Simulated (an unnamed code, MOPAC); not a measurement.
System: C₂H₂Cl, net charge 0, doublet state. SMILES: ClC=[CH]

Atoms: C1, C2, Cl3, H4, H5. Bonds: C1-C2, C1-Cl3, C1-H4, C2-H5.

Bond lengths (Å) and angles (degrees) optimised at PM6 with MOPAC; PM7 with MOPAC; HF/STO-3G with the unnamed code; HF/6-31G* with the unnamed code, each started from the B3LYP-D3(BJ)/def2-TZVP structure (unnamed code) of the last column. A row stands for all coordinates that are equal there; 7 of 8 kinds are shown. 6-31G* holds six Cartesian d functions. The HF runs are unrestricted and strongly spin-contaminated: ⟨S²⟩ is 1.24 at HF/STO-3G and 1.03 at HF/6-31G*, well above the value of a pure doublet, which can affect their C1-C2 lengths. No wavenumbers were computed at HF/STO-3G, so these may be saddle points.

```json
[
 {"coordinate": "C1-C2", "PM6": "1.319", "PM7": "1.318", "HF/STO-3G": "1.355", "HF/6-31G*": "1.323", "B3LYP-D3(BJ)/def2-TZVP": "1.294"},
 {"coordinate": "C1-Cl3", "PM6": "1.735", "PM7": "1.728", "HF/STO-3G": "1.792", "HF/6-31G*": "1.748", "B3LYP-D3(BJ)/def2-TZVP": "1.773"},
 {"coordinate": "C1-H4", "PM6": "1.086", "PM7": "1.078", "HF/STO-3G": "1.085", "HF/6-31G*": "1.071", "B3LYP-D3(BJ)/def2-TZVP": "1.081"},
 {"coordinate": "C2-H5", "PM6": "1.027", "PM7": "1.022", "HF/STO-3G": "1.083", "HF/6-31G*": "1.069", "B3LYP-D3(BJ)/def2-TZVP": "1.074"},
 {"coordinate": "C2-C1-Cl3", "PM6": "119.6", "PM7": "117.8", "HF/STO-3G": "121.7", "HF/6-31G*": "122.4", "B3LYP-D3(BJ)/def2-TZVP": "122.6"},
 {"coordinate": "C2-C1-H4", "PM6": "126.3", "PM7": "129.1", "HF/STO-3G": "124.9", "HF/6-31G*": "124.2", "B3LYP-D3(BJ)/def2-TZVP": "125.4"},
 {"coordinate": "Cl3-C1-H4", "PM6": "114.0", "PM7": "113.1", "HF/STO-3G": "113.5", "HF/6-31G*": "113.4", "B3LYP-D3(BJ)/def2-TZVP": "112.0"}
]
```

Mean signed difference of all 4 bond lengths from B3LYP-D3(BJ)/def2-TZVP: PM6 -0.014 Å, PM7 -0.019 Å, HF/STO-3G 0.023 Å, HF/6-31G* -0.003 Å.
